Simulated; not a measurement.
Reaction (substitution at a C–C bond): `C=CCC=C` + NH₃ → `C=CCN` + `C=C`

Gas-phase electronic energies from the program, PBE0-D4/def2-TZVP geometries. CBS: MP2 limit from def2 TZ/QZ plus the TZ coupled-cluster correction, frozen cores. This one scheme is used for every species. Functionals use def2-TZVPP. B3LYP here is the variant with VWN-RPA as its local correlation; programs differ in this. One conformer a species, not always the lowest.

`C=CCC=C`:

```xyz
13

C     1.624   -1.706    0.203
C     0.432   -1.136    0.312
C    -0.117   -0.110   -0.632
C    -0.366    1.198    0.053
C    -1.552    1.774    0.181
H     2.294   -1.464   -0.616
H     1.971   -2.437    0.923
H    -0.211   -1.398    1.149
H     0.591    0.031   -1.456
H    -1.057   -0.470   -1.065
H     0.511    1.679    0.483
H    -2.449    1.319   -0.230
H    -1.671    2.720    0.695
```

NH₃:

```xyz
4

N    -0.025    0.204   -0.192
H    -0.773   -0.474   -0.265
H     0.846   -0.302   -0.293
H    -0.048    0.572    0.751
```

`C=CCN`:

Z-matrix (Å, degrees):
```
C
C 1 1.493
N 1 1.460 2 110.9
H 1 1.104 2 108.2 3 -124.6
H 1 1.094 2 109.2 3 119.5
C 2 1.324 1 125.0 3 -124.3
H 2 1.090 1 115.8 3 56.6
H 3 1.013 1 110.2 2 -176.0
H 3 1.013 1 110.1 2 -58.7
H 6 1.084 2 121.7 1 -178.7
H 6 1.086 2 121.3 1 1.3
```

`C=C`:

```xyz
6

C    -0.515    0.242    0.337
C     0.515   -0.242   -0.337
H    -0.605    0.111    1.410
H    -1.312    0.788   -0.155
H     0.606   -0.111   -1.410
H     1.312   -0.788    0.155
```

| level | ΔE (kJ/mol) |
| --- | --- |
| BLYP-D4 | 51.1 |
| B97M-V | 55.3 |
| PBE-QIDH | 55.1 |
| B3LYP | 47.6 |
| r2SCAN0 | 53.7 |
| BHLYP | 47.7 |
| MP2/def2-SVP | 52.6 |
| SCS-MP2/def2-QZVPP | 54.7 |

Q: What does CCSD(T)/CBS give? (Best estimate.)

A: The calculation gave: +54.3 kJ/mol. The listed levels differ from it by -3.2, 1.0, 0.8, -6.7, -0.6, -6.6, -1.7, 0.4 kJ/mol.

Largest T1 diagnostic among the species: 0.011.

In def2-TZVPP, CCSD(T) changes the Hartree–Fock value by +9.0 kJ/mol (the triples alone add +1.5 kJ/mol) and MP2 changes it by +15.2 kJ/mol. The D4 term adds +3.9 kJ/mol with B3LYP and +2.3 kJ/mol with PBE0; it sums over pairs of atoms, weighted by their polarisabilities, and B3LYP, whose exchange is more repulsive, gets the larger term. At CCSD(T), def2-SVP lies −8.3 kJ/mol from the extrapolated value and def2-TZVPP −1.5 kJ/mol.

CCSD(T)/CBS has its own doubt, a few kJ/mol and more with outer-core shells, so smaller differences from it don't rank the levels.

Wall-clock times of runs on species here (4 to 13 atoms): BLYP-D4/def2-TZVPP single point (4 runs), 0.46 to 1.8 s each on 2 to 4 threads; CCSD(T)/def2-SVP single point (4 runs), 0.35 to 4.9 s each on 2 to 4 threads; B97M-V/def2-TZVPP single point (4 runs), 1.2 to 7 s each on 2 to 4 threads; CCSD(T)/def2-QZVPP single point (2 runs), 7 to 10 s each on 2 threads, plus one NVIDIA H100 GPU for one of the runs; MP2/def2-QZVPP single point (2 runs), 16 to 24 s each on 2 to 4 threads; PBE0-D4/def2-TZVP vibrational analysis (4 runs), 7.5 s to 2.6 min each on 2 to 4 threads. They ran on AMD EPYC 7R13 or AMD EPYC 7R43 (where recorded). Some hosts and some GPUs were shared, and the program was a development build.
